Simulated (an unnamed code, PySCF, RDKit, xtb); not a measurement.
# CH4FNO3: a search for the lowest isomer

Task: start from the formula CH4FNO3, draw up candidate structures, narrow them down in stages, and characterise the one that lies lowest at 1000 K.

The funnel: GFN2-xTB relaxations, single points with a density functional, relaxations at B3LYP-D3(BJ)/6-311G**, harmonic vibrations, and a last energy at a higher level. All values are calculated.

4 further runs of the same task are left out: 4 set aside as unsound or not needed.

## 1. Candidates

A program enumerates the bonding patterns with one Lewis structure each (two rings at most, one unusual centre or charged pair), with their diastereomers. O–O, O–halogen and N–halogen bonds and N–N–N chains are not drawn. That gives 13 candidates.

| label | SMILES | spin |
| --- | --- | --- |
| c015 | ON(O)OCF | singlet |
| c037 | [O-][N@H+](O)OCF | singlet |
| c069 | [O-][N+](O)(O)CF | singlet |
| c120 | [O-][N@@H+](O)[C@H](O)F | singlet |
| c212 | [O-][NH2+]O[C@H](O)F | singlet |
| c293 | [O-][NH2+]C(O)(O)F | singlet |
| c302 | ONC(O)(O)F | singlet |
| c311 | O[N+](O)(O)[CH-]F | singlet |
| c432 | NOC(O)(O)F | singlet |
| c705 | O[C-](F)[NH+](O)O | singlet |
| c736 | O[C@H](F)N(O)O | singlet |
| c745 | [O-][N@H+](O)[C@H](O)F | singlet |
| c980 | ONO[C@H](O)F | singlet |

Candidates are built by distance geometry, with a force field where one applies, in up to four conformers (letters a to d).

## 2. Search with GFN2-xTB

All 43 starts are relaxed the same way. One of them, c705d (enumerated, embedded by distance geometry and MMFF94), in full:

Input file start.xyz:

```xyz
10
c705d
C     -0.221050     0.075518    -0.046576
F      0.523739    -0.949059    -0.468185
N     -0.926461     0.910724    -0.971498
O     -0.221013     0.330951     1.319586
O     -2.111329     1.429628    -0.382909
O     -1.263435     0.149465    -2.121850
H     -0.785414     1.097535     1.596581
H     -0.224015     1.628225    -1.209282
H     -2.733508     0.707196    -0.400170
H     -1.410413     0.797412    -2.786768
```

Command:

```console
$ xtb start.xyz --gfn 2 --opt
```

Output (excerpt; [...] marks lines left out):

```text
* xtb version 6.7.1
[...]
          :  # basis functions                  28          :
[...]
          :  # electrons                        38          :
[...]
          :  Hamiltonian                  GFN2-xTB          :
[...]
          :  net charge                          0          :
          :  unpaired electrons                  0          :
[...]
   *** convergence criteria satisfied after 10 iterations ***
[...]
   *** GEOMETRY OPTIMIZATION CONVERGED AFTER 84 ITERATIONS ***
[...]
   *** convergence criteria satisfied after 3 iterations ***
[...]
         ::                     SUMMARY                     ::
         :::::::::::::::::::::::::::::::::::::::::::::::::::::
         :: total energy             -23.986974555494 Eh    ::
         :: gradient norm              0.000562481471 Eh/a0 ::
         :: HOMO-LUMO gap              5.281635500794 eV    ::
         ::.................................................::
         :: SCC energy               -24.134410833986 Eh    ::
         :: -> isotropic ES            0.088205307205 Eh    ::
         :: -> anisotropic ES         -0.002118265264 Eh    ::
         :: -> anisotropic XC         -0.005469348479 Eh    ::
         :: -> dispersion             -0.004165026672 Eh    ::
         :: repulsion energy           0.147436278492 Eh    ::
         :: add. restraining           0.000000000000 Eh    ::
         :: total charge               0.000000000000 e     ::
         :::::::::::::::::::::::::::::::::::::::::::::::::::::
[...]
        19        2.0000           -0.4268013             -11.6139 (HOMO)
        20                         -0.2327048              -6.3322 (LUMO)
[...]
          | TOTAL ENERGY              -23.986974555494 Eh   |
          | GRADIENT NORM               0.000562481471 Eh/α |
          | HOMO-LUMO GAP               5.281635500794 eV   |
           -------------------------------------------------
[...]
```

## 3. The minima found

43 of the 43 relaxations converged; 8 ended on a minimum already found. 35 distinct structures remain, the lowest 22 here:

```csv
label,start,SMILES after,spin,energy (kcal/mol),note
c432a,drawn,NOC(O)(O)F,singlet,0.0,
c302b,drawn,ONC(O)(O)F,singlet,0.6,
c432b,drawn,NOC(O)(O)F,singlet,2.1,
c432c,drawn,NOC(O)(O)F,singlet,2.4,
c302c,drawn,ONC(O)(O)F,singlet,3.2,
c302a,drawn,ONC(O)(O)F,singlet,3.3,
c705d,drawn,O.O=C(F)NO,singlet,7.9,fell apart
c293b,drawn,NO.O=C(O)F,singlet,11.9,fell apart
c736b,drawn,O[C@H](F)N(O)O,singlet,30.8,
c980c,drawn,ONO[C@H](O)F,singlet,31.7,
c736a,drawn,O[C@H](F)N(O)O,singlet,31.8,
c980a,drawn,ONO[C@H](O)F,singlet,33.0,
c980d,drawn,ONO[C@H](O)F,singlet,33.0,
c736c,drawn,O[C@H](F)N(O)O,singlet,33.1,
c980b,drawn,ONO[C@H](O)F,singlet,33.7,
c293a,drawn,[O-][NH2+]C(O)(O)F,singlet,34.2,
c705c,drawn,O.[H]/[O+]=C(\F)N[O-],singlet,37.8,fell apart
c745a,drawn,[O-][N@H+](O)[C@H](O)F,singlet,52.1,
c212c,drawn,[O-][NH2+]O[C@H](O)F,singlet,55.6,
c015c,drawn,ON(O)OCF,singlet,55.9,
c120a,drawn,[O-][N@@H+](O)[C@H](O)F,singlet,56.0,
c212b,drawn,[NH2][O].[O][CH]([OH])[F] ‡,singlet,56.0,fell apart
```

‡ marks the bonded skeleton alone, with all bonds drawn single: no Lewis structure was assigned that passes a check against the bond lengths.

## 4. Second filter: single points

A choice of the minima (the low ones first, few conformers of a pattern, up to a cap) and the lowest that fell apart get a single point at r2SCAN-D4/def2-SVP on the tight-binding geometry, and one at HF/STO-3G for comparison. The lowest singlets are also tried as triplets at the same geometry (label ending in t). Within 40 kcal/mol but not screened, among others: c432c, c302a, c980d, c736c, c980b. The first, c432a:

Input file input.yaml:

```yaml
crystal:
  periodic: [false, false, false]
  atoms:
    - {symbol: C, position_ang: [-1.480972, -1.130442, -0.181513]}
    - {symbol: F, position_ang: [-1.414848, -1.099648, -1.599894]}
    - {symbol: "N", position_ang: [0.597126, -0.178447, 0.040389]}
    - {symbol: O, position_ang: [-0.205673, -1.352801, 0.260997]}
    - {symbol: O, position_ang: [-2.015395, 0.048923, 0.198120]}
    - {symbol: O, position_ang: [-2.230962, -2.176966, 0.183961]}
    - {symbol: H, position_ang: [1.062281, -0.314820, -0.858962]}
    - {symbol: H, position_ang: [1.300165, -0.225372, 0.773857]}
    - {symbol: H, position_ang: [-1.324170, 0.729729, 0.147823]}
    - {symbol: H, position_ang: [-3.162361, -1.949245, 0.064002]}
basis:
  gaussian:
    orbitals: def2-SVP
magnetization:
  spin_polarized: false
  initial_magnetization: 0
hamiltonian:
  xc: r2scan
  dispersion: d4
scf:
  lower_state_search: "off"
```

Command:

```console
$ dft run input.yaml --threads 2 --pin off --max-ram 4350MiB --events-out events.jsonl --progress --plain --runs-dir runs
```

Output (excerpt; [...] marks lines left out):

```text
Warning: RAYON_NUM_THREADS=2 ignored (pool sized by the plan → 2); use --threads N
Functional definition: r2SCAN
  name "r2SCAN"
[...]
1139 factors; their error is unknown
[...]
mean field -11434.64761813 eV, -420.2155492839 hartree, gradient 2.3e-6 eV, S^2 0.000000; 0 other end points of the search recorded, 0 dependent functions left out
reference -11434.64762541 eV, -420.2155495513 hartree; 25, 25 occupied and 79, 79 virtual orbitals, 1139 factors
Total energy: -11434.68928003 eV, -420.2170803303 hartree
Checks for a lower state left out: stability, starts, cluster_reference, orbital_swaps, neighbouring_geometries, increment
```

It took 1.6 s on 2 threads of Arm Neoverse V2, shared host.

Relative energies in kcal/mol, each column from its lowest structure that stays in one piece:

```
 label              SMILES     spin  GFN2-xTB  HF/STO-3G  r2SCAN-D4/def2-SVP
 c432a          NOC(O)(O)F  singlet       0.0        0.0                 0.0
 c705d          O.O=C(F)NO  singlet       7.9       43.3                 0.4
 c302b          ONC(O)(O)F  singlet       0.6        6.5                 2.1
 c432b          NOC(O)(O)F  singlet       2.1        0.4                 3.7
 c302c          ONC(O)(O)F  singlet       3.2        9.4                 4.5
 c293a  [O-][NH2+]C(O)(O)F  singlet      34.2       63.5                19.5
 c980c        ONO[C@H](O)F  singlet      31.7       17.3                39.2
 c736b      O[C@H](F)N(O)O  singlet      30.8       27.5                40.3
 c980a        ONO[C@H](O)F  singlet      33.0       19.6                40.7
 c736a      O[C@H](F)N(O)O  singlet      31.8       25.4                41.5
c432at          NOC(O)(O)F  triplet         –          –               145.6
c302bt          ONC(O)(O)F  triplet         –          –               147.0
```

Measured from c432a, GFN2-xTB misplaces c293a by 15 kcal/mol against r2SCAN-D4/def2-SVP, so minima dropped on its energies alone could hide the lowest isomer.

## 5. Relaxing the best candidates

5 candidates are relaxed at B3LYP-D3(BJ)/6-311G** (chosen among the lowest in one piece). The first, c432a:

Edit input.yaml of step 4 so:

```diff
@@ -5,3 +5,3 @@
     - {symbol: F, position_ang: [-1.414848, -1.099648, -1.599894]}
-    - {symbol: "N", position_ang: [0.597126, -0.178447, 0.040389]}
+    - {symbol: N, position_ang: [0.597126, -0.178447, 0.040389]}
     - {symbol: O, position_ang: [-0.205673, -1.352801, 0.260997]}
@@ -15,10 +15,9 @@
   gaussian:
-    orbitals: def2-SVP
-magnetization:
-  spin_polarized: false
-  initial_magnetization: 0
+    orbitals: 6-311G_st__st_.json
 hamiltonian:
-  xc: r2scan
-  dispersion: d4
+  xc: {name: B3LYP}
+  dispersion: d3bj
 scf:
-  lower_state_search: "off"
+  lower_state_search: off
+relax:
+  f_tol: 0.003
```

The basis set 6-311G** is read from a file made from the Basis Set Exchange's data (not shown).

Command:

```console
$ dft run input.yaml --threads 2 --pin off --max-ram 4350MiB --events-out events.jsonl --progress --plain --runs-dir runs
```

Output (excerpt; [...] marks lines left out):

```text
Warning: RAYON_NUM_THREADS=2 ignored (pool sized by the plan → 2); use --threads N
[...]
Functional definition: B3LYP
  name "B3LYP"
[...]
1104 factors; their error is unknown
[...]
mean field -11452.10798279 eV, -420.8572058500 hartree, gradient 2.8e-6 eV, S^2 0.000000; 0 other end points of the search recorded, 0 dependent functions left out
[...]
reference -11452.10819857 eV, -420.8572137798 hartree; 25, 25 occupied and 107, 107 virtual orbitals, 1104 factors
[...]
Atom 6 at     1.156659    -0.382041    -0.813251 Å, force    -0.000076    -0.000066     0.000135 eV/Å
Atom 7 at     1.195439    -0.166654     0.812170 Å, force    -0.000086    -0.000062     0.000026 eV/Å
Atom 8 at    -1.335401     0.697962     0.121913 Å, force     0.000034    -0.000133    -0.000059 eV/Å
Atom 9 at    -3.128990    -1.895023     0.243660 Å, force    -0.000188     0.000299     0.000092 eV/Å
Dipole moment:     0.346647     0.359950     0.182791 e Å
Checks for a lower state left out: stability, starts, cluster_reference, orbital_swaps, neighbouring_geometries, increment
```

It took 32 s on 2 threads of Arm Neoverse V2, shared host.

Energy change by step (eV): 0.0000, -0.0386, -0.0504, -0.0538, -0.0552, -0.0558, -0.0561, -0.0563, -0.0565, -0.0568, -0.0569, -0.0569, -0.0569, -0.0569, -0.0569.

After the run. Bond lengths: C1–F2 1.401 Å, C1–O4 1.396 Å, N3–O4 1.440 Å, C1–O5 1.364 Å, C1–O6 1.353 Å, N3–H7 1.019 Å, N3–H8 1.016 Å, O5–H9 0.972 Å, O6–H10 0.964 Å. Some angles: F2–C1–O4 106.5°, F2–C1–O5 108.2°, F2–C1–O6 109.9°, O4–C1–O5 114.0°, O4–C1–O6 106.4°, O5–C1–O6 111.7°, C1–O4–N3 107.5°, O4–N3–H7 105.0°, O4–N3–H8 102.8°, C1–O5–H9 105.1°.

## 6. Ranking at B3LYP-D3(BJ)/6-311G**

```
label     spin  r2SCAN-D4/def2-SVP (kcal/mol)  B3LYP-D3(BJ)/6-311G**, relaxed (kcal/mol)  time
c432a  singlet                            0.0                                        0.0  32 s
c302b  singlet                            2.1                                        0.8  28 s
c432b  singlet                            3.7                                        3.7  34 s
c302c  singlet                            4.5                                        4.1  21 s
c293a  singlet                           19.5                                       19.3  15 s
```

c432a: Bond lengths: C1–F2 1.401 Å, C1–O4 1.396 Å, N3–O4 1.440 Å, C1–O5 1.364 Å, C1–O6 1.353 Å, N3–H7 1.019 Å, N3–H8 1.016 Å, O5–H9 0.972 Å, O6–H10 0.964 Å. Some angles: F2–C1–O4 106.5°, F2–C1–O5 108.2°, F2–C1–O6 109.9°, O4–C1–O5 114.0°, O4–C1–O6 106.4°, O5–C1–O6 111.7°, C1–O4–N3 107.5°, O4–N3–H7 105.0°, O4–N3–H8 102.8°, C1–O5–H9 105.1°.

c302b: Bond lengths: C1–F2 1.393 Å, C1–N3 1.449 Å, N3–O4 1.437 Å, C1–O5 1.378 Å, C1–O6 1.361 Å, O4–H7 0.963 Å, N3–H8 1.017 Å, O5–H9 0.968 Å, O6–H10 0.964 Å. Some angles: F2–C1–N3 105.9°, F2–C1–O5 107.7°, F2–C1–O6 110.8°, N3–C1–O5 115.1°, N3–C1–O6 107.1°, O5–C1–O6 110.1°, C1–N3–O4 106.6°, C1–N3–H8 107.2°, O4–N3–H8 104.5°, N3–O4–H7 102.8°.

c432b: Bond lengths: C1–F2 1.381 Å, C1–O4 1.390 Å, N3–O4 1.447 Å, C1–O5 1.375 Å, C1–O6 1.361 Å, N3–H7 1.019 Å, N3–H8 1.017 Å, O5–H9 0.964 Å, O6–H10 0.964 Å. Some angles: F2–C1–O4 101.9°, F2–C1–O5 109.0°, F2–C1–O6 110.7°, O4–C1–O5 115.1°, O4–C1–O6 111.0°, O5–C1–O6 109.0°, C1–O4–N3 109.5°, O4–N3–H7 103.6°, O4–N3–H8 101.8°, C1–O5–H9 107.9°.

c302c: Bond lengths: C1–F2 1.385 Å, C1–N3 1.432 Å, N3–O4 1.417 Å, C1–O5 1.378 Å, C1–O6 1.376 Å, O4–H7 0.971 Å, N3–H8 1.019 Å, O5–H9 0.965 Å, O6–H10 0.966 Å. Some angles: F2–C1–N3 108.4°, F2–C1–O5 108.6°, F2–C1–O6 109.3°, N3–C1–O5 111.0°, N3–C1–O6 109.7°, O5–C1–O6 109.8°, C1–N3–O4 111.8°, C1–N3–H8 107.4°, O4–N3–H8 108.5°, N3–O4–H7 105.8°.

## 7. Vibrations and thermal terms

The lowest few in one piece go on as finalists (c293a drops out). Harmonic vibrations at B3LYP-D3(BJ)/6-311G** test each finalist and give the zero-point energy and the thermal terms. The first, c432a:

Input file input.yaml:

```yaml
crystal:
  periodic: [false, false, false]
  atoms:
    - symbol: C
      position_ang: [-1.487248, -1.129232, -0.244300]
    - symbol: F
      position_ang: [-1.403894, -1.033271, -1.639996]
    - symbol: "N"
      position_ang: [0.580981, -0.182767, 0.003255]
    - symbol: O
      position_ang: [-0.192742, -1.378809, 0.215074]
    - symbol: O
      position_ang: [-2.030742, 0.028029, 0.230165]
    - symbol: O
      position_ang: [-2.228871, -2.207283, 0.100090]
    - symbol: H
      position_ang: [1.156659, -0.382041, -0.813251]
    - symbol: H
      position_ang: [1.195439, -0.166654, 0.812170]
    - symbol: H
      position_ang: [-1.335401, 0.697962, 0.121913]
    - symbol: H
      position_ang: [-3.128990, -1.895023, 0.243660]
basis:
  gaussian:
    orbitals: 6-311G_st__st_.json
hamiltonian:
  xc: {name: B3LYP}
  dispersion: d3bj
total_charge: 0
phonons: {}
scf:
  lower_state_search: "off"
```

The basis set 6-311G** is read from a file made from the Basis Set Exchange's data (not shown).

Command:

```console
$ dft run input.yaml --threads 2 --pin off --max-ram 4350MiB --events-out events.jsonl --progress --plain --runs-dir runs
```

Output (excerpt; [...] marks lines left out):

```text
Warning: RAYON_NUM_THREADS=2 ignored (pool sized by the plan → 2); use --threads N
[... 2 set-up lines as earlier in the session ...]
[...]
1104 factors; their error is unknown
[...]
mean field -11452.16453146 eV, -420.8592839751 hartree, gradient 3.1e-6 eV, S^2 0.000000; 0 other end points of the search recorded, 0 dependent functions left out
[...]
reference -11452.16474964 eV, -420.8592919931 hartree; 25, 25 occupied and 107, 107 virtual orbitals, 1104 factors
[...]
Atom 9 at    -3.128990    -1.895023     0.243660 Å, force    -0.000215     0.000276     0.000129 eV/Å
Dipole moment:     0.346647     0.359950     0.182790 e Å
Vibrations: 86.06 138.30 245.50 322.64 422.63 452.11 544.29 589.98 598.93 672.11 841.01 958.41 1021.30 1063.91 1206.19 1221.00 1325.15 1393.74 1477.59 1652.71 3458.95 3555.02 3698.74 3840.13 cm⁻¹, zero-point energy 1.908512 eV
Checks for a lower state left out: stability, starts, cluster_reference, orbital_swaps, neighbouring_geometries, increment
```

Wall time 1.7 min (2 threads of Arm Neoverse V2, shared host).

## 8. Thermal terms of the finalists

At 1000 K and 1 atm, ideal gas, rigid rotor and harmonic oscillator:

| label | SMILES | spin | point group | lowest mode (cm⁻¹) | zero-point (kcal/mol) | G − E (kcal/mol) |
| --- | --- | --- | --- | --- | --- | --- |
| c432a | NOC(O)(O)F | singlet | C1 | 86 | 44.0 | -48.5 |
| c302b | ONC(O)(O)F | singlet | C1 | 134 | 44.3 | -46.5 |
| c432b | NOC(O)(O)F | singlet | C1 | 137 | 43.7 | -49.3 |
| c302c | ONC(O)(O)F | singlet | C1 | 141 | 44.1 | -46.7 |

Chiral structures get −RT ln 2 for their mirror image.

## 9. Last filter: a higher level

Single points at CCSD(T)/def2-SVP + MP2/def2-TZVPP - MP2/def2-SVP on the refined geometries decide the order.

c432a, CCSD(T)/def2-SVP:

Input file input.yaml:

```yaml
basis:
  gaussian: {orbitals: def2-SVP}
crystal:
  periodic: [false, false, false]
  atoms:
    - {symbol: C, position_ang: [-1.487248, -1.129232, -0.244300]}
    - {symbol: F, position_ang: [-1.403894, -1.033271, -1.639996]}
    - {symbol: N, position_ang: [0.580981, -0.182767, 0.003255]}
    - {symbol: O, position_ang: [-0.192742, -1.378809, 0.215074]}
    - {symbol: O, position_ang: [-2.030742, 0.028029, 0.230165]}
    - {symbol: O, position_ang: [-2.228871, -2.207283, 0.100090]}
    - {symbol: H, position_ang: [1.156659, -0.382041, -0.813251]}
    - {symbol: H, position_ang: [1.195439, -0.166654, 0.812170]}
    - {symbol: H, position_ang: [-1.335401, 0.697962, 0.121913]}
    - {symbol: H, position_ang: [-3.128990, -1.895023, 0.243660]}
correlation: {method: ccsd_t, frozen_orbitals: {F: 1, "N": 1, O: 1, C: 1, H: 0}}
```

Command:

```console
$ dft run input.yaml --threads 2 --pin off --max-ram 4350MiB --events-out events.jsonl --progress --plain --runs-dir runs
```

Output (excerpt; [...] marks lines left out):

```text
Warning: RAYON_NUM_THREADS=2 ignored (pool sized by the plan → 2); use --threads N
Functional definition: HF
  name "HF"
[...]
1016 factors; integrals over basis functions are off by at most 1.4e-3 eV
[...]
mean field -11382.52314209 eV, -418.3000101205 hartree, gradient 2.8e-6 eV, S^2 0.000000; 0 other end points of the search recorded, 0 dependent functions left out
6 core orbitals not correlated: weight in the atoms' cores, before any rotation towards them, 1.000 or more for the frozen orbitals, at most 0.000 for the correlated occupied ones
reference -11382.52314209 eV, -418.3000101205 hartree; 19, 19 occupied and 79, 79 virtual orbitals, 1016 factors
second order -28.32790604 eV of doubles, -0.00000000 eV of singles
cycle   1  -28.37602692 eV  change   -4.8e-2 eV  update   1.0e-1
[...]
cycle   9  -29.13161342 eV  change   -9.6e-6 eV  update   1.7e-5
perturbative correction -0.71506752 eV, -0.0262782466 hartree
Total energy: -11412.36982303 eV, -419.3968554141 hartree
```

Run time: 14 s. Hardware: 2 threads of Arm Neoverse V2, shared host; peak memory 0.54 GiB.

## 10. c432a at MP2/def2-TZVPP

Edit input.yaml of step 9 so:

```diff
@@ -1,3 +1 @@
-basis:
-  gaussian: {orbitals: def2-SVP}
 crystal:
@@ -7,3 +5,3 @@
     - {symbol: F, position_ang: [-1.403894, -1.033271, -1.639996]}
-    - {symbol: N, position_ang: [0.580981, -0.182767, 0.003255]}
+    - {symbol: "N", position_ang: [0.580981, -0.182767, 0.003255]}
     - {symbol: O, position_ang: [-0.192742, -1.378809, 0.215074]}
@@ -15,2 +13,7 @@
     - {symbol: H, position_ang: [-3.128990, -1.895023, 0.243660]}
-correlation: {method: ccsd_t, frozen_orbitals: {F: 1, "N": 1, O: 1, C: 1, H: 0}}
+basis:
+  gaussian:
+    orbitals: def2-TZVPP
+correlation:
+  method: mp2
+  frozen_orbitals: {F: 1, "N": 1, O: 1, C: 1, H: 0}
```

Command:

```console
$ dft run input.yaml --threads 2 --pin off --max-ram 4350MiB --events-out events.jsonl --progress --plain --runs-dir runs
```

Output (excerpt; [...] marks lines left out):

```text
Warning: RAYON_NUM_THREADS=2 ignored (pool sized by the plan → 2); use --threads N
[... 2 set-up lines as earlier in the session ...]
[...]
1545 factors; integrals over basis functions are off by at most 9.7e-4 eV
[...]
mean field -11396.49091190 eV, -418.8133161934 hartree, gradient 2.3e-6 eV, S^2 0.000000; 0 other end points of the search recorded, 0 dependent functions left out
6 core orbitals not correlated: weight in the atoms' cores, before any rotation towards them, 1.000 or more for the frozen orbitals, at most 0.000 for the correlated occupied ones
reference -11396.49091190 eV, -418.8133161934 hartree; 19, 19 occupied and 217, 217 virtual orbitals, 1545 factors
second order -36.39234713 eV of doubles, -0.00000000 eV of singles
Total energy: -11432.88325903 eV, -420.1507102826 hartree
```

It took 5.4 s on 2 threads of Arm Neoverse V2, shared host; peak memory 0.6 GiB.

## 11. c302b at CCSD(T)/def2-SVP

Input file input.yaml:

```yaml
crystal:
  periodic: [false, false, false]
  atoms:
    - {symbol: C, position_ang: [-0.670487, 0.550845, -1.018264]}
    - {symbol: F, position_ang: [-1.540323, 0.902193, -2.047806]}
    - {symbol: "N", position_ang: [-1.483987, -0.113125, -0.019456]}
    - {symbol: O, position_ang: [-2.234131, 0.914844, 0.647857]}
    - {symbol: O, position_ang: [-0.041552, 1.699906, -0.591289]}
    - {symbol: O, position_ang: [0.250640, -0.353173, -1.450409]}
    - {symbol: H, position_ang: [-3.130664, 0.767012, 0.328713]}
    - {symbol: H, position_ang: [-0.852922, -0.470401, 0.693046]}
    - {symbol: H, position_ang: [-0.713484, 2.218615, -0.125927]}
    - {symbol: H, position_ang: [0.988885, 0.147290, -1.817494]}
basis:
  gaussian: {orbitals: def2-SVP}
correlation: {method: ccsd_t, frozen_orbitals: {F: 1, "N": 1, O: 1, C: 1, H: 0}}
```

Command:

```console
$ dft run input.yaml --threads 2 --pin off --max-ram 4350MiB --events-out events.jsonl --progress --plain --runs-dir runs
```

Output (excerpt; [...] marks lines left out):

```text
Warning: RAYON_NUM_THREADS=2 ignored (pool sized by the plan → 2); use --threads N
[... 2 set-up lines as earlier in the session ...]
[...]
1014 factors; integrals over basis functions are off by at most 1.2e-3 eV
[...]
mean field -11382.48034115 eV, -418.2984372149 hartree, gradient 2.9e-6 eV, S^2 0.000000; 0 other end points of the search recorded, 0 dependent functions left out
6 core orbitals not correlated: weight in the atoms' cores, before any rotation towards them, 1.000 or more for the frozen orbitals, at most 0.000 for the correlated occupied ones
reference -11382.48034115 eV, -418.2984372149 hartree; 19, 19 occupied and 79, 79 virtual orbitals, 1014 factors
second order -28.34546649 eV of doubles, -0.00000000 eV of singles
cycle   1  -28.40484787 eV  change   -5.9e-2 eV  update   1.0e-1
[...]
cycle   9  -29.14788322 eV  change   -7.5e-6 eV  update   1.8e-5
perturbative correction -0.70737941 eV, -0.0259957139 hartree
Total energy: -11412.33560378 eV, -419.3955978801 hartree
```

Run time: 14 s. Hardware: 2 threads of Arm Neoverse V2, shared host; peak memory 0.55 GiB.

[end of part 1 of 2]
